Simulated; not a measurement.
Bulk modulus B0 (GPa) of 46 elemental solids other than molecular ones, computed with PBE (plane waves, PAW) and with PBEsol (plane waves, PAW). The set holds measured phases with no doubt noted on the run or the magnetic state but for the caveats below. 49 more of the class have both values but aren't in it, for one of these reasons: built or high-temperature cells, doubts on the run or the magnetic state, unlike cells, values of zero, layered or molecular crystals. Solids without a value at one level (not run, failed, or a magnetic order lost), or held back for tests, aren't counted.

Every twentieth of the way through the set, in order of the shift (worked out from unrounded values):

| solid | PBE | PBEsol | shift (%) |
|---|---|---|---|
| bcc Li | 13.9 | 13.7 | -1.5 |
| bcc Na | 7.77 | 7.88 | +1.4 |
| hcp Mg | 36.0 | 37.3 | +3.6 |
| bcc Cs | 1.96 | 2.06 | +5.1 |
| bcc Ba | 8.70 | 9.16 | +5.3 |
| bcc Rb | 2.78 | 2.95 | +5.8 |
| bcc W | 303 | 322 | +6.4 |
| double-hcp La | 25.0 | 26.7 | +6.9 |
| bcc Ta | 194 | 208 | +7.1 |
| bcc Nb | 169 | 181 | +7.4 |
| bcc Mo | 259 | 280 | +8.0 |
| hcp Tc | 300 | 327 | +9.3 |
| hcp Ru | 311 | 346 | +11.3 |
| diamond-structure Ge | 59.0 | 66.9 | +13.4 |
| fcc Pt | 248 | 287 | +15.8 |
| grey tin (α-Sn) | 35.1 | 41.0 | +16.9 |
| fcc Cu | 141 | 168 | +19.3 |
| fcc Pd | 168 | 204 | +22 |
| fcc Au | 139 | 174 | +25 |
| hcp Zn | 62.5 | 81.8 | +31 |
| hcp Cd | 38.4 | 54.4 | +42 |

The shift from PBE to PBEsol has a median of +8.1 %, and eight in ten lie between +3.7 % and +26 %; PBEsol is the larger in 45 of 46. Each level is at its own cell, so the shift holds the change of volume too.

The program's runs of these crystals have no spin polarisation, but for bcc Fe, hcp Co, fcc Ni.

Density-functional runs with spin start from parallel moments for bcc Fe, parallel moments for hcp Co, parallel moments for fcc Ni.

Spin–orbit coupling is left out, also for the solids with elements from indium on (bcc Ta, body-centred tetragonal In, fcc Pt, hcp Os, bcc Ba, white tin (β-Sn), grey tin (α-Sn), double-hcp La, bcc W, hcp Tl and 7 more); its size isn't shown.

Each level is taken at its own relaxed cell. Caveats: the cell is over a tenth larger than the published one (PBE: hcp Tl; PBE tends to give heavy p-block metals too large a volume); the gap of the solid is closed in this run (diamond-structure Ge). The program's density-functional and Hartree–Fock values are scalar-relativistic unless marked +SOC, with PAW data made under PBE.
